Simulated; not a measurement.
**Molecular dynamics of C₃H₆S**

Input file:

```yaml
crystal:
  periodic: [false, false, false]
  atoms:
    - { symbol: C, position_ang: [-0.482672, 0.816258, -0.867883] }
    - { symbol: C, position_ang: [-0.437395, -0.487499, -0.054924] }
    - { symbol: C, position_ang: [0.765486, -0.539167, 0.900787] }
    - { symbol: S, position_ang: [-1.528458, -1.666834, -0.188482] }
    - { symbol: H, position_ang: [-1.327693, 0.821682, -1.567262] }
    - { symbol: H, position_ang: [-0.57603, 1.682197, -0.194694] }
    - { symbol: H, position_ang: [0.450414, 0.94571, -1.436801] }
    - { symbol: H, position_ang: [0.739424, 0.313528, 1.596095] }
    - { symbol: H, position_ang: [0.773776, -1.469202, 1.482181] }
    - { symbol: H, position_ang: [1.706248, -0.467872, 0.333883] }
basis:
  gaussian: { orbitals: STO-3G }
hamiltonian:
  xc: pbe0
  dispersion: d4
md:
  timestep: 0.5
  n_steps: 100
  ensemble: nvt_nose_hoover
  temperature: 500.0
  initial_velocities: maxwell_boltzmann
  seed: 924184
scf:
  lower_state_search: "off"
```

Launched with:

```bash
$ dft run input.yaml --threads 1 --pin off --max-ram 2048MiB --backend cpu --events-out ev --progress --plain --runs-dir out
```

It starts from a relaxed structure.

Output, in part (step lines, the closing report, with atoms numbered from 0):

```
md step     0: t =     0.00 fs  T =   500.0 K  F+E_penalty+E_count = -13878.22631222 eV  E_kin = 0.517040 eV  conserved = -13877.70927222 eV  (11 SCF iters)
[... lines left out ...]
Total energy: -13877.93819171 eV, -510.0048217409 hartree
Atom 0 at    -0.476316     0.788254    -0.916591 Å, force     0.939301     2.025380     3.279291 eV/Å
Atom 1 at    -0.447700    -0.449950    -0.028196 Å, force    -0.916412    -1.720278    -0.411559 eV/Å
Atom 2 at     0.721560    -0.525695     0.962087 Å, force    -0.287301     0.872776    -0.782463 eV/Å
Atom 3 at    -1.506076    -1.673880    -0.204979 Å, force     0.250699     0.445667     0.142766 eV/Å
Atom 4 at    -1.416506     1.367097    -0.744957 Å, force     0.655701    -0.260979    -0.317459 eV/Å
Atom 5 at     0.416460     1.399300    -0.577864 Å, force    -1.314928    -0.167910    -0.770039 eV/Å
Atom 6 at    -0.356236     0.571638    -1.939661 Å, force     0.019879    -0.547808    -2.090799 eV/Å
Atom 7 at     0.473307     0.043846     1.868766 Å, force     0.147516    -0.084526     0.181514 eV/Å
Atom 8 at     0.929547    -1.565695     1.192790 Å, force     0.258224    -0.327887     0.378716 eV/Å
Atom 9 at     1.578157    -0.040314     0.470484 Å, force     0.247321    -0.234436     0.390031 eV/Å
Dipole moment:     0.185284     0.214524     0.027211 e Å
```

The steps, from the saved trajectory:

| time (fs) | T (K) | potential energy less start (eV) | conserved less start (meV/atom) |
| --- | --- | --- | --- |
| 0.0 | 500 | 0.000 | 0.00 |
| 1.5 | 377 | 0.130 | 0.31 |
| 3.0 | 312 | 0.198 | 0.28 |
| 4.5 | 308 | 0.199 | 0.12 |
| 6.0 | 191 | 0.323 | 0.34 |
| 7.5 | 182 | 0.333 | 0.38 |
| 9.0 | 321 | 0.187 | 0.14 |
| 10.5 | 348 | 0.160 | 0.13 |
| 12.0 | 290 | 0.223 | 0.40 |
| 13.5 | 369 | 0.139 | 0.10 |
| 15.0 | 333 | 0.177 | 0.21 |
| 16.5 | 253 | 0.262 | 0.37 |
| 18.0 | 312 | 0.201 | 0.25 |
| 19.5 | 372 | 0.137 | 0.05 |
| 21.0 | 259 | 0.257 | 0.33 |
| 22.5 | 244 | 0.273 | 0.25 |
| 24.0 | 266 | 0.250 | 0.13 |
| 25.5 | 187 | 0.335 | 0.34 |
| 27.0 | 211 | 0.310 | 0.32 |
| 28.5 | 322 | 0.195 | 0.15 |
| 30.0 | 333 | 0.185 | 0.19 |
| 31.5 | 317 | 0.204 | 0.33 |
| 33.0 | 376 | 0.142 | 0.07 |
| 34.5 | 284 | 0.240 | 0.25 |
| 36.0 | 183 | 0.347 | 0.34 |
| 37.5 | 191 | 0.339 | 0.26 |
| 39.0 | 215 | 0.314 | 0.16 |
| 40.5 | 178 | 0.355 | 0.34 |
| 42.0 | 242 | 0.289 | 0.21 |
| 43.5 | 295 | 0.235 | 0.17 |
| 45.0 | 270 | 0.264 | 0.29 |
| 46.5 | 281 | 0.254 | 0.24 |
| 48.0 | 290 | 0.246 | 0.21 |
| 49.5 | 262 | 0.278 | 0.26 |

All steps were run. The conserved energy stayed within 0.41 meV per atom of its start (net change 0.3 meV per atom), so the integration is sound. The mean temperature of the second half is 48 % below the set value. A run of 0.05 ps of so small a system gives no equilibrium averages. Limits of this set-up: minimal basis.

The same pairs are bonded in the first frame and the last. Pairs count as bonded within 1.25 times the sum of covalent radii (0.12 Å more for H–H).

Last frame:

```xyz
10
Properties=species:S:1:pos:R:3
C -0.476 0.788 -0.917
C -0.448 -0.450 -0.028
C 0.722 -0.526 0.962
S -1.506 -1.674 -0.205
H -1.417 1.367 -0.745
H 0.416 1.399 -0.578
H -0.356 0.572 -1.940
H 0.473 0.044 1.869
H 0.929 -1.566 1.193
H 1.578 -0.040 0.470
```

Run time: 6.9 min on 1 thread of Intel(R) Xeon(R) Processor @ 2.50GHz (Skylake/Cascade Lake), on a shared host, peak memory 0.091 GiB.
